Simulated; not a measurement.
Input file for the program: R-wB97X-V/def2-TZVPPD on C2H6 (SMILES CC) with ghost functions, monomers drawn apart or pushed together. Files ending in .json are basis or fitting sets from the Basis Set Exchange.

Input:
```yaml
crystal:
  periodic: [false, false, false]
  atoms:
    - {symbol: C, position_ang: [-0.53414672, 0.50470735, 0.23525862]}
    - {symbol: C, position_ang: [0.64776905, -0.40014254, -0.09892718]}
    - {symbol: H, position_ang: [-1.27095892, 0.50868097, -0.57027818]}
    - {symbol: H, position_ang: [-0.21467143, 1.53766803, 0.38995405]}
    - {symbol: H, position_ang: [-1.03851712, 0.17205003, 1.14417659]}
    - {symbol: H, position_ang: [0.32165146, -1.42784252, -0.26844102]}
    - {symbol: H, position_ang: [1.37466540, -0.42503426, 0.71506768]}
    - {symbol: H, position_ang: [1.16545239, -0.06344294, -0.99935610]}
basis:
  gaussian:
    orbitals: def2-TZVPPD.json
    ghost_atoms:
      - {symbol: C, position_ang: [1.27835709, 1.13839806, 5.43706784]}
      - {symbol: I, position_ang: [0.85194465, -0.87945343, 6.06279725]}
      - {symbol: H, position_ang: [1.83239204, 1.61482470, 6.23732661]}
      - {symbol: H, position_ang: [1.86459589, 1.07842249, 4.52773304]}
      - {symbol: H, position_ang: [0.32883538, 1.62993900, 5.26183523]}
hamiltonian:
  xc: {name: wB97X-V}
scf: {lower_state_search: off}
```

The log:

```
WARN dft: RAYON_NUM_THREADS=1 ignored (pool sized by the plan → 1); use --threads N
Functional definition: wB97X-V
these checks for a lower state are left out or cut short: stability, starts, cluster_reference, orbital_swaps, neighbouring_geometries, increment
integrals: 0.32 GiB planned
1352 factors; their error is unknown
integrals: 0.36 GiB planned
443 factors; integrals over basis functions are off by at most 3.6e-5 eV
mean field: 1.92 GiB planned
mean field evaluation 1: about -2169.3736 eV, gradient 3.6e1 eV
mean field evaluation 2: about -2170.8419 eV, gradient 2.6e1 eV
mean field evaluation 4: about -2172.3350 eV, gradient 2.6e-1 eV
mean field evaluation 8: about -2172.3185 eV, gradient 6.8e-2 eV
mean field -2172.31852276 eV, -79.8312332609 hartree, gradient 7.1e-6 eV, S^2 0.000000; 0 other end points of the search recorded, 0 dependent functions left out
reference -2172.31852101 eV, -79.8312331967 hartree; 9, 9 occupied and 314, 314 virtual orbitals, 1352 factors
Total energy: -2172.31852101 eV, -79.8312331967 hartree
Checks for a lower state left out: stability, starts, cluster_reference, orbital_swaps, neighbouring_geometries, increment
```

Self-consistency was reached.

Cost: around 12 core-seconds (rough).
